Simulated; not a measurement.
System: sulfur atom, S, net charge 0, triplet state.

Wanted: electron affinity (to the doublet state of charge -1; a negative value means that the extra electron is unbound and the number depends on the basis; each state is the SCF solution reached for its spin), in eV. Correlated levels leave the core frozen unless marked. Open shells are spin-unrestricted. No spin-orbit coupling. Non-relativistic. Anions need diffuse functions: aug- sets have them; def2-D sets add few. Basis-set limits of correlation are two-point, X^-3; Hartree-Fock from the larger set.

```json
[
 {"level": "HF/def2-QZVPPD", "program": "unnamed code", "electron affinity (eV)": "0.88"},
 {"level": "PBE0/def2-TZVPD", "program": "unnamed code", "electron affinity (eV)": "2.07"}
]
```

### Question
Predict the CCSD(T)/CBS(aug-cc-pV(T+d)Z,aug-cc-pV(Q+d)Z) result.

### Answer
2.10 eV, so PBE0/def2-TZVPD differs from it by -0.03 eV.
